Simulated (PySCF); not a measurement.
Values are calculated unless marked as measured or tabulated.
A vibrational averaging run on chloroketene, C₂HClO, SMILES O=C=CCl. A sound run at PBE0/pcSseg-1 gave B0 = 37926, 2963, 2745 MHz, harmonic ZPE 5327 cm⁻¹, lowest mode 184 cm⁻¹ and averaged shieldings -121.99, -31.43, 138.13, 956.31, 26.25 ppm.

Input of the run in question:

```
{"job": {"xc": "PBE0", "basis": "pcSseg-1", "grid": 2, "temperatures": [100, 500], "delta": 2.0, "kind": "iso"}, "charge": 0, "multiplicity": 1}
O      1.997240    -0.251858    -0.020182
C      0.856114    -0.050989    -0.010478
C     -0.433692     0.193539     0.002382
Cl    -1.589232    -1.088235    -0.150173
H     -0.795943     1.208952     0.109710
```

Command: OMP_NUM_THREADS=1 python ens_run.py task.json out

Output:

```
parent
  Be/MHz 37769.22 2971.041 2754.374
  B0/MHz 37993.41 2960.467 2742.792
  ZPE/cm-1 5327.2
  <sigma>(0 K)/ppm -122.594 -31.587 137.594 955.928 26.159
2H at atom 4
  Be/MHz 30345.493 2970.982 2706.046
  B0/MHz 30402.93 2963.088 2696.315
  ZPE/cm-1 4673.0
  <sigma>(0 K)/ppm -123.375 -31.820 138.054 957.490 26.286
```

Task: What is doubtful here, and how much did it matter?

Result: The setting at fault: displacement step far too large, higher-order terms enter. The isotope effects on the shieldings at 0 K read -781, -233, 460, 1561, 126 ppb against -830, -239, 223, 1492, 83 ppb in the sound run, and B0 − Be of the smallest constant -11.6 against -9.42 MHz.

The run behind this (5 atoms in its input) took 2.2 min of wall time on one thread of Arm Neoverse V1, with a peak memory of 0.43 GiB. The host was shared with other jobs, which can slow a run.
